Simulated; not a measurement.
# C5H7N: ranking of conformers from a Python script

A script is to give a ranking of conformers; the system is C5H7N. SMILES: C=C(C)C1C=N1.

Program: the Python package of the program. Level of theory: PBE+D4/6-31G*. These are calculated values, not measurements.

## 1. The system

The script builds its own geometries from the SMILES C=C(C)C1C=N1.

The script holds or builds the structure itself.

## 2. The code

c5h7n.py reads:

```python
"""Conformer energies of C5H7N."""

import dft as az
from rdkit import Chem
from rdkit.Chem import AllChem


def main() -> None:
    rd = Chem.AddHs(Chem.MolFromSmiles("C=C(C)C1C=N1"))
    ids = list(AllChem.EmbedMultipleConfs(rd, numConfs=20, randomSeed=406, pruneRmsThresh=0.4))
    field = [energy for _, energy in AllChem.MMFFOptimizeMoleculeConfs(rd)]
    distinct = {round(e, 2): i for i, e in zip(ids, field)}
    chosen = sorted(distinct.items())[:5]
    found = []
    for force_field, index in chosen:
        molecule = az.Crystal.molecule()
        for atom, xyz in zip(rd.GetAtoms(), rd.GetConformer(index).GetPositions()):
            molecule = molecule.atom(atom.GetSymbol(), xyz.round(5).tolist())
        job = (
            molecule.calculation()
            .basis(gaussian="6-31G*")
            .functional("pbe", dispersion="d4")
        )
        found.append(job.run().report["free_energy_ev"])
    print("conformer   MMFF (kcal/mol)   this level (kcal/mol)")
    for (force_field, index), e in zip(chosen, found):
        print(f"{index:9d} {force_field - chosen[0][0]:17.2f} {23.060548 * (e - min(found)):17.3f}")


if __name__ == "__main__":
    main()
```

## 3. What the engine is handed

The package turns the script's settings into the engine's input (first run):

```yaml
crystal:
  periodic: [false, false, false]
  atoms:
    - { symbol: C, position_ang: [-0.64827, -0.48142, -1.42757] }
    - { symbol: C, position_ang: [-0.25658, 0.10925, -0.28442] }
    - { symbol: C, position_ang: [-1.27565, 0.70967, 0.65058] }
    - { symbol: C, position_ang: [1.1453, 0.25732, 0.11291] }
    - { symbol: C, position_ang: [1.8074, -0.89036, 0.61498] }
    - { symbol: "N", position_ang: [1.51329, -0.12475, 1.55232] }
    - { symbol: H, position_ang: [-1.69768, -0.55976, -1.69647] }
    - { symbol: H, position_ang: [0.06998, -0.90116, -2.12495] }
    - { symbol: H, position_ang: [-1.03843, 1.76071, 0.84671] }
    - { symbol: H, position_ang: [-1.28659, 0.17122, 1.6038] }
    - { symbol: H, position_ang: [-2.28884, 0.67192, 0.23617] }
    - { symbol: H, position_ang: [1.71432, 1.08171, -0.29479] }
    - { symbol: H, position_ang: [2.24173, -1.80436, 0.21072] }
basis:
  gaussian:
    orbitals: "6-31G*"
hamiltonian:
  xc: pbe
  dispersion: d4
```

## 4. Launch

Run with:

```sh
> python c5h7n.py
```

What it wrote:

```text
conformer   MMFF (kcal/mol)   this level (kcal/mol)
        4              0.00             0.000
        5              0.23             0.404
```

It took 7.5 s on 1 thread of Arm Neoverse V1, shared host; peak memory 0.26 GiB.

## 5. What changed from run to run

The engine's inputs for the other runs:

Run 2, against run 1:

```diff
@@ -4,13 +4,13 @@
-    - { symbol: C, position_ang: [-0.64827, -0.48142, -1.42757] }
-    - { symbol: C, position_ang: [-0.25658, 0.10925, -0.28442] }
-    - { symbol: C, position_ang: [-1.27565, 0.70967, 0.65058] }
-    - { symbol: C, position_ang: [1.1453, 0.25732, 0.11291] }
-    - { symbol: C, position_ang: [1.8074, -0.89036, 0.61498] }
-    - { symbol: "N", position_ang: [1.51329, -0.12475, 1.55232] }
-    - { symbol: H, position_ang: [-1.69768, -0.55976, -1.69647] }
-    - { symbol: H, position_ang: [0.06998, -0.90116, -2.12495] }
-    - { symbol: H, position_ang: [-1.03843, 1.76071, 0.84671] }
-    - { symbol: H, position_ang: [-1.28659, 0.17122, 1.6038] }
-    - { symbol: H, position_ang: [-2.28884, 0.67192, 0.23617] }
-    - { symbol: H, position_ang: [1.71432, 1.08171, -0.29479] }
-    - { symbol: H, position_ang: [2.24173, -1.80436, 0.21072] }
+    - { symbol: C, position_ang: [-0.85448, -1.4491, 0.33709] }
+    - { symbol: C, position_ang: [-0.35826, -0.21454, 0.1418] }
+    - { symbol: C, position_ang: [-1.10154, 0.77872, -0.71166] }
+    - { symbol: C, position_ang: [0.88321, 0.27061, 0.75176] }
+    - { symbol: C, position_ang: [2.04491, 0.29372, -0.059] }
+    - { symbol: "N", position_ang: [2.09868, -0.66843, 0.73022] }
+    - { symbol: H, position_ang: [-1.78216, -1.77993, -0.11725] }
+    - { symbol: H, position_ang: [-0.32168, -2.16545, 0.95801] }
+    - { symbol: H, position_ang: [-0.49138, 1.07428, -1.57151] }
+    - { symbol: H, position_ang: [-2.04364, 0.37283, -1.09529] }
+    - { symbol: H, position_ang: [-1.33813, 1.67595, -0.13003] }
+    - { symbol: H, position_ang: [0.81636, 0.90116, 1.62791] }
+    - { symbol: H, position_ang: [2.44811, 0.91017, -0.86205] }
```

Lines on the test bed's own set-up are left out of the output.

## 6. Run by run

From the records of these 2 runs:

| run | energy from run 1 (eV) | SCF cycles | CPU time (s) |
| --- | --- | --- | --- |
| 1 | 0.0000 | 21 | 3.3 |
| 2 | 0.0175 | 18 | 3.5 |

## 7. Results

| quantity | value |
| --- | --- |
| runs compared | 2 |
| lowest | run 1 |
| next above it by | 0.018 eV |

What this shows: The structures are force-field minima, not relaxed at this level. Of those tried, run 1 is lowest; run 2 lies 0.018 eV above it, too close to rank at these settings. The conformers keep their force-field geometries.
